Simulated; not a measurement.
Born–Oppenheimer molecular dynamics of BH5O (7 atoms, charge 0, multiplicity 1). It starts at the highest image of a converged band. Of that band: Neighbouring images differ by up to 1.2 eV, so the band resolves the path poorly. A vibrational analysis at the climbing image gives one clearly imaginary mode, 1371i cm⁻¹: a first-order saddle point.

Method: RKS B3LYP-D4/def2-SVP.

- ensemble: NVE (velocity Verlet)
- time step: 0.5 fs
- steps asked: 200
- starting velocities drawn for: 300 K
- seed: 6625

First frame:

```xyz
7
Properties=species:S:1:pos:R:3
B 0.073 -0.258 0.007
H -0.040 0.178 1.290
H 1.133 0.158 -0.383
H -0.956 0.056 -0.542
O 0.146 -1.780 0.422
H -0.717 -2.191 0.277
H -0.005 -0.850 1.278
```

(1) How far do the bonds stretch over the last three quarters of this one trajectory? (Pairs bonded in most of those frames.)

## Answers

(1) 
```csv
bond,mean (Å),spread (Å),shortest,longest
B1–H2,1.208,0.025,1.16,1.25
B1–H3,1.209,0.016,1.18,1.24
B1–H4,1.214,0.022,1.17,1.26
O5–H6,0.971,0.015,0.94,1.00
O5–H7,0.980,0.023,0.94,1.03
```

Mean temperature of the second half: 508 K. The conserved energy stayed within 0.2 meV per atom of its start (net change -0.035 meV per atom), so the integration is sound. The kinetic energy rose, since the run started high on the potential surface and went downhill. It ends in pieces (BH3 + H2O), so much of that is their flight and rotation, not heat. A run of 0.1 ps of so small a system gives no equilibrium averages. The orbitals stay closed-shell, which can raise the energy where a bond breaks towards radicals; this wasn't checked here.

Run time: 66 s on 1 thread of AMD EPYC 9R45 96-Core Processor (Zen 5), on a shared host, peak memory 0.11 GiB.
